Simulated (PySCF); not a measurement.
Electronic absorption of 2-chlorothiophene

2-chlorothiophene, C4H3ClS.
Cartesian coordinates in Å at the GFN2-xTB level; atoms count from 1:
```
atom  x, y, z in Å
Cl1    2.9376    0.4140    0.2074
C2     1.2353    0.3082    0.0934
C3     0.4936   -0.8251   -0.0236
C4    -0.8906   -0.5473   -0.0924
C5    -1.1677    0.7779   -0.0280
S6     0.2536    1.7370    0.1203
H7     0.9168   -1.8113   -0.0580
H8    -1.6422   -1.3095   -0.1867
H9    -2.1229    1.2622   -0.0576
```

Computed with TDDFT CAM-B3LYP/def2-SVPD, vertical, gas phase, core orbitals frozen in the response in PySCF 2.14.0, density-fitted response routines.

| state | E (eV) | λ (nm) | f | \|μ\| (D) | symmetry | main configurations (H = HOMO, L = LUMO) |
| --- | --- | --- | --- | --- | --- | --- |
| S1 | 5.44 | 227.9 | 0.139 | 2.60 | A′ | H→L (96%) |
| S2 | 5.93 | 209.1 | 0.0001 | 0.07 | – | H→L+1 (70%), H→L+3 (16%) |
| S3 | 5.94 | 208.7 | 0.089 | 1.99 | A′ | H-1→L (83%), H→L+5 (12%) |
| S4 | 6.26 | 198.1 | 0.0001 | 0.05 | – | H→L+3 (57%), H→L+2 (13%), H→L+1 (10%) |
| S5 | 6.31 | 196.4 | 0.0002 | 0.09 | – | H-1→L+1 (64%), H-1→L+3 (15%) |
| S6 | 6.59 | 188.1 | 0.0059 | 0.49 | A″ | H→L+2 (74%), H→L+3 (13%) |
| S7 | 7.26 | 170.9 | 0.0000 | 0.02 | – | H-1→L+3 (41%), H→L+6 (22%), H-1→L+2 (18%) |
| S8 | 7.33 | 169.2 | 0.0037 | 0.36 | A″ | H→L+4 (32%), H-1→L+2 (19%), H→L+6 (16%) |

Triplets, Tamm–Dancoff:

| state | E (eV) | λ (nm) | main configurations (H = HOMO, L = LUMO) |
| --- | --- | --- | --- |
| T1 | 3.57 | 347.0 | H→L (92%) |
| T2 | 4.64 | 267.3 | H-1→L (92%) |
| T3 | 5.64 | 219.9 | H→L+1 (40%), H→L+3 (38%) |

The lowest singlet lies at 5.44 eV (228 nm, ultraviolet) and is of moderate strength; its leading configuration is HOMO→LUMO (96%). The lowest level is also the most intense of those listed (f = 0.139). Löwdin shares by element: HOMO carbon 60% or more, chlorine 20% (atoms not listed hold the other 20%); LUMO carbon 52% or more, sulfur 23% (atoms not listed hold the other 25%). Weighted by f, the mean energy of these states is 5.69 eV. Orbital energies (eV): HOMO-3 -11.30, HOMO-2 -10.58, HOMO-1 -8.89, HOMO -8.09, LUMO 0.24, LUMO+1 1.06, LUMO+2 1.32. The listed states span 1.89 eV, and the widest gap between neighbours is 0.66 eV (S6 to S7). Symmetry labels in Cs follow from the direction of the transition dipole and are given only for states with f of 0.002 or more. The window holds the lowest 8 singlets.

Cost: the TDDFT CAM-B3LYP/def2-SVPD run behind this (9 atoms in its input) took 15 s (wall time) on one thread (processor not recorded).
